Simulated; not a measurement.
# ClH5PSi (charge +1): composite energy at a relaxed geometry, by script

Aim: a composite energy at a relaxed geometry, for ClH5PSi (charge +1), run from a script.

Computed with the Python package of the program. The levels of theory stand in the script.

### Step 1. The structure

Bond lengths: P1–Si2 2.187 Å, Si2–Cl3 2.047 Å, P1–H4 1.412 Å, P1–H5 1.412 Å, P1–H6 1.412 Å, Si2–H7 1.486 Å, Si2–H8 1.486 Å. Angles: P1–Si2–Cl3 110.5°, P1–Si2–H7 110.9°, P1–Si2–H8 110.9°, Cl3–Si2–H7 107.4°, Cl3–Si2–H8 107.4°, H7–Si2–H8 109.6°, Si2–P1–H4 113.1°, Si2–P1–H5 113.2°, Si2–P1–H6 113.2°, H4–P1–H5 105.5°, H4–P1–H6 105.5°, H5–P1–H6 105.6°.

The script holds or builds the structure itself.

### Step 2. The script

Input file run_composite.py:

```python
import itertools
import warnings

import dft as az
from ase.data import atomic_numbers, covalent_radii
import numpy as np

GEOMETRY = """
P     1.09980    0.13640    0.06310
Si   -1.05300   -0.24670    0.01870
Cl   -2.01250    1.18110   -1.09100
H     1.81600   -0.81890    0.81610
H     1.69240    0.12890   -1.21800
H     1.43050    1.38730    0.62740
H    -1.62800   -0.20480    1.38800
H    -1.34520   -1.56330   -0.60440
"""

warnings.simplefilter("ignore", az.DeckWarning)

system = az.Crystal.molecule()
for line in GEOMETRY.strip().splitlines():
    symbol, *xyz = line.split()
    system = system.atom(symbol, [float(v) for v in xyz])

base = (
    system.calculation()
    .basis(gaussian="def2-SVP")
    .functional("pbe0")
    .charge(1)
)
symbols = [site.symbol for site in system.cartesian_sites]
start = np.array([site.position_ang for site in system.cartesian_sites], dtype=float)
r = base.relax(force_tolerance=0.01, max_steps=100).run().report
end = np.array(r["positions_ang"])
radius = [covalent_radii[atomic_numbers[s]] for s in symbols]
span = lambda where, i, j: np.linalg.norm(where[i] - where[j])
bonded = [(i, j) for i, j in itertools.combinations(range(len(symbols)), 2) if min(span(start, i, j), span(end, i, j)) < 1.2 * (radius[i] + radius[j])]
print("pair        before    after (A)")
for i, j in bonded:
    print(f"{symbols[i]}{i}-{symbols[j]}{j}".ljust(10), f"{span(start, i, j):8.4f} {span(end, i, j):8.4f}")

minimum = az.Crystal.molecule()
for symbol, place in zip(symbols, end):
    minimum = minimum.atom(symbol, place.tolist())
at_minimum = minimum.calculation().charge(1)
level = lambda method, basis: at_minimum.basis(gaussian=basis).correlation(method).run().report
small, large, cluster = level("mp2", "cc-pVDZ"), level("mp2", "cc-pVTZ"), level("ccsd_t", "cc-pVDZ")
corr = lambda each: (each["free_energy_ev"] - each["reference_energy_ev"]) / 27.211386246
mp2_limit = (27 * corr(large) - 8 * corr(small)) / 19
pieces = {"HF / cc-pVTZ": large["reference_energy_ev"] / 27.211386246, "MP2 correlation, DZ-TZ limit": mp2_limit, "CCSD(T) - MP2 / cc-pVDZ": corr(cluster) - corr(small)}
for name, value in pieces.items():
    print(f"{name:32s} {value:14.6f} Ha")
print(f"{'sum':32s} {sum(pieces.values()):14.6f} Ha")
print("T1 diagnostic", round(cluster["correlation"]["coupled_cluster"]["t1_diagnostic"], 4))
```

### Step 3. What the engine is handed

The package turns the script's settings into the engine's input (first run):

```yaml
crystal:
  periodic: [false, false, false]
  atoms:
    - { symbol: P, position_ang: [1.0998, 0.1364, 0.0631] }
    - { symbol: Si, position_ang: [-1.053, -0.2467, 0.0187] }
    - { symbol: Cl, position_ang: [-2.0125, 1.1811, -1.091] }
    - { symbol: H, position_ang: [1.816, -0.8189, 0.8161] }
    - { symbol: H, position_ang: [1.6924, 0.1289, -1.218] }
    - { symbol: H, position_ang: [1.4305, 1.3873, 0.6274] }
    - { symbol: H, position_ang: [-1.628, -0.2048, 1.388] }
    - { symbol: H, position_ang: [-1.3452, -1.5633, -0.6044] }
basis:
  gaussian:
    orbitals: def2-SVP
hamiltonian:
  xc: pbe0
total_charge: 1.0
relax:
  f_tol: 0.01
  max_steps: 100
```

### Step 4. Launch

On the command line:

```sh
python run_composite.py
```

Standard output:

```text
pair        before    after (A)
P0-Si1       2.1871   2.3348
P0-H3        1.4116   1.4137
P0-H4        1.4115   1.4127
P0-H5        1.4116   1.4127
Si1-Cl2      2.0471   2.0244
Si1-H6       1.4857   1.4794
Si1-H7       1.4856   1.4794
HF / cc-pVTZ                       -1091.931255 Ha
MP2 correlation, DZ-TZ limit          -0.504145 Ha
CCSD(T) - MP2 / cc-pVDZ               -0.064080 Ha
sum                                -1092.499481 Ha
T1 diagnostic 0.0108
```

It took 31 s on 1 thread of Arm Neoverse V1, shared host; peak memory 0.38 GiB.

### Step 5. Path of the relaxation of run 0

The steps of the relaxation:

| step | E - E(step 1) (eV) | largest force component (eV/Å) |
| --- | --- | --- |
| 1 | 0.0000 | 3.2105 |
| 2 | -0.2100 | 0.6645 |
| 3 | -0.2919 | 0.2041 |
| 4 | -0.2961 | 0.0768 |
| 5 | -0.2966 | 0.0292 |
| 6 | -0.2968 | 0.0136 |
| 7 | -0.2969 | 0.0104 |
| 8 | -0.2970 | 0.0003 |

Step 1 is the start.

Before: Bond lengths: P1–Si2 2.187 Å, Si2–Cl3 2.047 Å, P1–H4 1.412 Å, P1–H5 1.412 Å, P1–H6 1.412 Å, Si2–H7 1.486 Å, Si2–H8 1.486 Å. Angles: P1–Si2–Cl3 110.5°, P1–Si2–H7 110.9°, P1–Si2–H8 110.9°, Cl3–Si2–H7 107.4°, Cl3–Si2–H8 107.4°, H7–Si2–H8 109.6°, Si2–P1–H4 113.1°, Si2–P1–H5 113.2°, Si2–P1–H6 113.2°, H4–P1–H5 105.5°, H4–P1–H6 105.5°, H5–P1–H6 105.6°.

After: Bond lengths: P1–Si2 2.335 Å, Si2–Cl3 2.024 Å, P1–H4 1.414 Å, P1–H5 1.413 Å, P1–H6 1.413 Å, Si2–H7 1.479 Å, Si2–H8 1.479 Å. Angles: P1–Si2–Cl3 101.7°, P1–Si2–H7 103.0°, P1–Si2–H8 103.0°, Cl3–Si2–H7 114.6°, Cl3–Si2–H8 114.6°, H7–Si2–H8 117.0°, Si2–P1–H4 115.4°, Si2–P1–H5 112.2°, Si2–P1–H6 112.2°, H4–P1–H5 105.5°, H4–P1–H6 105.5°, H5–P1–H6 105.3°.

Run 0 is this relaxation; the runs after it count from 1.

### Step 6. Run by run

From the records of these 3 runs:

```csv
run,basis,method,energy (eV),iterations in all,CPU time (s)
1,cc-pVDZ,mp2,-29721.0506,14,1.1
2,cc-pVTZ,mp2,-29725.4597,14,3.7
3,cc-pVDZ,ccsd_t,-29722.7943,20,2.8
```

### Step 7. Results

```
        quantity            value
   T1 diagnostic           0.0108
composite energy  -1092.499481 Ha
   runs compared                3
```

All 3 runs converged, in 14 to 20 cycles. A T1 diagnostic under about 0.02 supports a single-reference treatment, as here. Run 0: The relaxation took 7 moves; the largest shift is 0.163 Å, of atom 2 (Si). The sum leaves out core correlation, relativity, the Hartree-Fock basis error and zero-point energy; a DZ-TZ extrapolation is rough. Inner cores stay frozen, so this is valence correlation. For Al to Cl the sets with a tight d function, cc-pV(X+d)Z, are usual.
